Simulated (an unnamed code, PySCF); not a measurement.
Breaking the S1–H2 bond and 1 like it together in H2S (SMILES S) (multiplicity 1 held, fragments rigid). Energies count from the point at 1.343 Å.
Geometry at that point (charge 0, multiplicity 1):
```json
[
 {"atom": "S", "x (Å)": "-0.0004", "y (Å)": "0.1031", "z (Å)": "0.0000"},
 {"atom": "H", "x (Å)": "-0.9673", "y (Å)": "-0.8283", "z (Å)": "0.0000"},
 {"atom": "H", "x (Å)": "0.9732", "y (Å)": "-0.8214", "z (Å)": "0.0000"}
]
```

R- and RO- levels are restricted; in cc, def2 and unpolarised 6-31G sets they are followed outwards from rest. U- levels take the lowest unrestricted solution at each point, which mixes spins at long bonds. Left out are points that failed, MP2 points that dive below the minimum, coupled-cluster points behind a jump of the amplitudes or a sharp parting from full CI or MRCI, small-basis points behind a change of solution, and semi-empirical points at long bonds. Curves can end on different states.

Cores are frozen in the correlated methods. Rows in 6-31G* carry no dispersion term and start afresh at each structure (6-31G* with six Cartesian d functions).

The values were computed with the unnamed code with Gaussian orbitals; PySCF for 6-31G* rows. Values without a source in brackets are computed.

Energies in eV.

```json
[
 {"R (Å)": "1.074", "U-HF/6-31G*": "3.14", "U-r2SCAN/cc-pV(T+d)Z": "3.11", "U-SCS-MP2/cc-pV(T+d)Z": "3.02", "R-CCSDT/cc-pV(T+d)Z": "3.06"},
 {"R (Å)": "1.208", "U-HF/6-31G*": "0.53", "U-r2SCAN/cc-pV(T+d)Z": "0.59", "U-SCS-MP2/cc-pV(T+d)Z": "0.54", "R-CCSDT/cc-pV(T+d)Z": "0.57"},
 {"R (Å)": "1.343", "U-HF/6-31G*": "0.00", "U-r2SCAN/cc-pV(T+d)Z": "0.00", "U-SCS-MP2/cc-pV(T+d)Z": "0.00", "R-CCSDT/cc-pV(T+d)Z": "0.00"},
 {"R (Å)": "1.477", "U-HF/6-31G*": "0.53", "U-r2SCAN/cc-pV(T+d)Z": "0.39", "U-SCS-MP2/cc-pV(T+d)Z": "0.44", "R-CCSDT/cc-pV(T+d)Z": "0.41"},
 {"R (Å)": "1.611", "U-HF/6-31G*": "1.55", "U-r2SCAN/cc-pV(T+d)Z": "1.24", "U-SCS-MP2/cc-pV(T+d)Z": "1.36", "R-CCSDT/cc-pV(T+d)Z": "1.26"},
 {"R (Å)": "1.813", "U-HF/6-31G*": "3.33", "U-r2SCAN/cc-pV(T+d)Z": "2.84", "U-SCS-MP2/cc-pV(T+d)Z": "3.35", "R-CCSDT/cc-pV(T+d)Z": "2.81"},
 {"R (Å)": "2.014", "U-HF/6-31G*": "4.36", "U-r2SCAN/cc-pV(T+d)Z": "4.46", "U-SCS-MP2/cc-pV(T+d)Z": "5.68", "R-CCSDT/cc-pV(T+d)Z": "4.30"},
 {"R (Å)": "2.350", "U-HF/6-31G*": "4.99", "U-r2SCAN/cc-pV(T+d)Z": "6.37", "U-SCS-MP2/cc-pV(T+d)Z": "7.09", "R-CCSDT/cc-pV(T+d)Z": "6.14"},
 {"R (Å)": "2.685", "U-HF/6-31G*": "5.18", "U-r2SCAN/cc-pV(T+d)Z": "7.24", "U-SCS-MP2/cc-pV(T+d)Z": "7.51", "R-CCSDT/cc-pV(T+d)Z": "7.03"},
 {"R (Å)": "3.088", "U-HF/6-31G*": "5.26", "U-r2SCAN/cc-pV(T+d)Z": "7.66", "U-SCS-MP2/cc-pV(T+d)Z": "7.67", "R-CCSDT/cc-pV(T+d)Z": "7.15"},
 {"R (Å)": "3.625", "U-HF/6-31G*": "left out", "U-r2SCAN/cc-pV(T+d)Z": "7.84", "U-SCS-MP2/cc-pV(T+d)Z": "7.72", "R-CCSDT/cc-pV(T+d)Z": "7.00"},
 {"R (Å)": "4.296", "U-HF/6-31G*": "left out", "U-r2SCAN/cc-pV(T+d)Z": "7.89", "U-SCS-MP2/cc-pV(T+d)Z": "7.73", "R-CCSDT/cc-pV(T+d)Z": "6.90"}
]
```

Doubts at one or more of the structures used: a spin-contaminated determinant (U-HF/6-31G*, U-r2SCAN/cc-pV(T+d)Z, U-SCS-MP2/cc-pV(T+d)Z); a restricted determinant that unrestricted orbitals would lower (R-CCSDT/cc-pV(T+d)Z); other coupled-cluster roots lie near (R-CCSDT/cc-pV(T+d)Z); T1 above 0.05 (R-CCSDT/cc-pV(T+d)Z).
